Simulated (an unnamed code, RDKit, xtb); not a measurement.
Species: dimethylacetylene, C4H6 (charge 0, singlet). SMILES: CC#CC

Atoms: C1, C2, C3, C4, H5, H6, H7, H8, H9, H10. Bonds: C1-C2, C1-H5, C1-H6, C1-H7, C2-C3, C3-C4, C4-H8, C4-H9, C4-H10.

Optimised bond lengths (Å) and angles (degrees) at several levels: UFF with RDKit; GFN1-xTB with xtb; B3LYP-D3(BJ)/def2-TZVP with the unnamed code.

| coordinate | UFF | GFN1-xTB | B3LYP-D3(BJ)/def2-TZVP |
|---|---|---|---|
| C1-C2 | 1.463 | 1.458 | 1.456 |
| C1-H5 | 1.109 | 1.092 | 1.092 |
| C2-C3 | 1.206 | 1.201 | 1.201 |
| C2-C1-H5 | 109.5 | 110.4 | 111.1 |
| H5-C1-H6 | 109.5 | 108.6 | 107.8 |
